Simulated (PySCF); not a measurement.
Molecule: cyanoketene (O=C=CC#N, C$_{3}$HNO).

Mapped SMILES: `[N:1]#[C:2][CH:3]=[C:4]=[O:5]`. Each H is labelled by its parent atom.

Geometry PBE0-D3(BJ)/def2-SVP throughout; GIAO in PySCF 2.14.0 with density-fitted response routines, gas phase, one conformer, non-relativistic; equivalent atoms averaged; basis pcSseg-2.

**Question.** How do the shifts δ (against NH3, TMS, H2O at the same level) depend on the functional? (ppm; last column core-seconds on shared hosts with different chips, so compare them loosely; the GGAs took longer than the global hybrids here, which isn't the general rule, and the cause wasn't traced)

**Answer.** 
| functional | kind | N1 | C4 | C2 | C3 | O5 | H(C3) | core-s |
| --- | --- | --- | --- | --- | --- | --- | --- | --- |
| HF | Hartree–Fock | 335.5 | 197.5 | 115.4 | 6.5 | 376.2 | 3.63 | 5.2 |
| LDA | LDA | 352.3 | 207.1 | 113.1 | 5.3 | 405.5 | 3.60 | 12 |
| PBE | GGA | 337.5 | 202.3 | 108.5 | 5.8 | 392.2 | 3.51 | 15 |
| BLYP | GGA | 336.2 | 204.1 | 107.3 | 4.6 | 393.7 | 3.46 | 15 |
| BP86 | GGA | 334.7 | 201.8 | 108.1 | 6.1 | 389.6 | 3.50 | 15 |
| OPBE | GGA | 326.3 | 195.6 | 106.1 | 8.1 | 377.7 | 3.56 | 16 |
| KT2 | GGA | 318.4 | 193.4 | 100.2 | 4.8 | 373.1 | 3.59 | 15 |
| KT3 | GGA | 314.6 | 192.8 | 99.7 | 5.8 | 369.1 | 3.58 | 16 |
| B97-D | GGA | 323.8 | 198.0 | 105.4 | 5.9 | 377.4 | 3.50 | 16 |
| B3LYP | global hybrid | 335.8 | 203.9 | 111.1 | 5.7 | 392.4 | 3.53 | 9.4 |
| PBE0 | global hybrid | 336.0 | 201.9 | 112.8 | 7.2 | 389.8 | 3.57 | 9.3 |
| mPW1PW91 | global hybrid | 336.0 | 202.4 | 112.8 | 7.6 | 390.2 | 3.57 | 9.4 |
| WP04 | global hybrid | 328.7 | 210.7 | 108.3 | 11.8 | 388.5 | 3.67 | 9.8 |
| B97-2 | global hybrid | 327.8 | 199.3 | 110.3 | 7.3 | 380.6 | 3.55 | 9.2 |
| BHandHLYP | global hybrid | 336.2 | 202.7 | 114.4 | 6.6 | 389.3 | 3.61 | 9.4 |
| CAM-B3LYP | range-separated hybrid | 334.5 | 205.0 | 115.3 | 5.9 | 394.2 | 3.51 | 13 |
| wB97X-D | range-separated hybrid | 331.5 | 202.3 | 114.9 | 7.7 | 390.1 | 3.51 | 12 |
| LC-wPBE | range-separated hybrid | 330.4 | 205.7 | 120.5 | 8.9 | 389.8 | 3.45 | 18 |

**Question.** Which nucleus moves most, in ppm?

**Answer.** N1 (nitrile nitrogen): from 314.6 ppm with KT3 to 352.3 ppm with LDA. The smallest spread is 0.22 ppm, at H(C3). Proton shifts span only some 12 ppm, so a few tenths of a ppm matter as much there as several ppm in carbon.

Hardware used for the timed runs behind this: one thread of Arm Neoverse V1 (where recorded). Some machines were shared with other jobs.
